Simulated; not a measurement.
**Relaxing BaCo2**

The calculation used an electronic-structure code, DFT PBE, scalar-relativistic, plane waves, PAW. Cutoff 420 eV, Γ-centred k mesh, Gaussian smearing, no spin polarisation in the final step.

BaCo2 was placed on the cuprite structure type (Pn-3m, No. 224), with Ba in place of O, Co in place of Cu, at a guessed volume.

```xyz
6
Lattice="5.0711 0.0000 0.0000 0.0000 5.0711 0.0000 0.0000 0.0000 5.0711" Properties=species:S:1:pos:R:3 pbc="T T T"
Ba    0.0000    0.0000    0.0000
Ba    2.5355    2.5355    2.5355
Co    1.2678    1.2678    1.2678
Co    1.2678    3.8033    3.8033
Co    3.8033    3.8033    1.2678
Co    3.8033    1.2678    3.8033
```

Cell and atoms relax at zero pressure; the relaxation can't lower the symmetry of the start. After a coarse first stage the cell is made exact in the group found at 0.06 Å.

The zero of energy is the elements' standard structures at the same level; no fitted shifts are applied.

(1) What does it relax into?

(2) What are its volume, energy, density and gap?

## Answers

(1) It keeps Pn-3m (No. 224). The result has the cuprite structure. Conventional cell: a = 5.239 Å. Around Ba lie 4 Co at 2.27 Å; Co has 2 Ba at 2.27 Å.

```cif
data_structure
_symmetry_space_group_name_H-M 'Pn-3m:1'
_symmetry_Int_Tables_number 224
_cell_length_a 5.2385
_cell_length_b 5.2385
_cell_length_c 5.2385
_cell_angle_alpha 90.000
_cell_angle_beta 90.000
_cell_angle_gamma 90.000
_cell_volume 143.76
loop_
_atom_site_label
_atom_site_type_symbol
_atom_site_symmetry_multiplicity
_atom_site_Wyckoff_symbol
_atom_site_fract_x
_atom_site_fract_y
_atom_site_fract_z
_atom_site_occupancy
Ba1 Ba 2 a 0.00000 0.00000 0.00000 1
Co1 Co 4 b 0.25000 0.25000 0.25000 1
```

(2) The volume per atom is 23.96 Å³, the density is 5.90 g/cm³ and the energy over the elements is 2.46 eV/atom. The gap on the 8×8×8 mesh is 0 eV (a metal).

The final run used a 8×8×8 mesh on its 6-atom cell and 0.10 eV smearing. The k mesh leaves about 4 meV/atom of noise in metals. A structure relaxed within its symmetry needn't be a true minimum. The steps took roughly 50 core-seconds in all.

Cost: 3 runs of about 0.85 core-minutes in all, on Intel Xeon 6975P-C (Granite Rapids) (shared hosts).